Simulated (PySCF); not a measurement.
Homolysis of isopentane, bond by bond

System: isopentane, `CCC(C)C` (C5H12). Optimised structure (Å), atoms numbered from 1:
```
C     1.8050   -0.7318   -0.7343
C     1.0133    0.0979    0.2646
C    -0.4371    0.3851   -0.1338
C    -1.2652   -0.8882   -0.2726
C    -1.0856    1.3456    0.8571
H     1.8072   -0.2604   -1.7307
H     1.3925   -1.7457   -0.8500
H     2.8535   -0.8416   -0.4183
H     1.0159   -0.4028    1.2505
H     1.5277    1.0623    0.4196
H    -0.4147    0.8832   -1.1222
H    -0.8626   -1.5649   -1.0408
H    -1.2921   -1.4423    0.6811
H    -2.3053   -0.6567   -0.5506
H    -2.1134    1.6023    0.5566
H    -1.1368    0.8952    1.8627
H    -0.5153    2.2839    0.9424
```

Computed at M06-2X/def2-TZVP // PBE0-D3(BJ)/def2-SVP with PySCF (density fitting, grid level 3). Zero-point and thermal terms (298.15 K, 1 bar) come from unscaled GFN2-xTB harmonic frequencies, with soft modes damped to free rotors in the entropy. These were taken at the GFN2-xTB minima.

| bond | r / Å | radicals | BDE(298 K) / eV | BDFE / eV | D₀ / eV | Dₑ / eV |
| --- | --- | --- | --- | --- | --- | --- |
| C2–C3 | 1.531 | `[CH2]C` + `C[CH]C` | 3.68 | 3.01 | 3.59 | 3.98 |
| C3–C4 | 1.525 | `C[CH]CC` + CH3• | 3.77 | 3.16 | 3.67 | 4.08 |
| C1–C2 | 1.521 | CH3• + `[CH2]C(C)C` | 3.87 | 3.31 | 3.78 | 4.18 |
| C3–H | 1.107 | `CC[C](C)C` + H• | 4.14 | 3.69 | 4.05 | 4.47 |
| C2–H | 1.106 | `C[CH]C(C)C` + H• | 4.20 | 3.78 | 4.12 | 4.54 |
| C1–H | 1.102 | `[CH2]CC(C)C` + H• | 4.30 | 3.90 | 4.22 | 4.65 |
| C4–H | 1.100 | `[CH2][C@@H](C)CC` + H• | 4.32 | 3.93 | 4.25 | 4.67 |

Homolysis to relaxed radicals in the gas phase; the table need not hold every single bond outside rings.

Lowest value: C2–C3 (3.68 eV); highest value: C4–H (4.32 eV).

Note: the order of C2–C3 and C3–C4, of C3–C4 and C1–C2, of C3–H and C2–H, of C2–H and C1–H and of more pairs is undecided: the gaps lie inside the method's error (some 10 kJ/mol, one structure a species).

A run of the PySCF calculation behind this (17 atoms in its input) needed 9.3 min of wall time on one thread of Arm Neoverse V1, with a peak memory of 0.66 GiB. The host was shared with other jobs, which can slow a run.
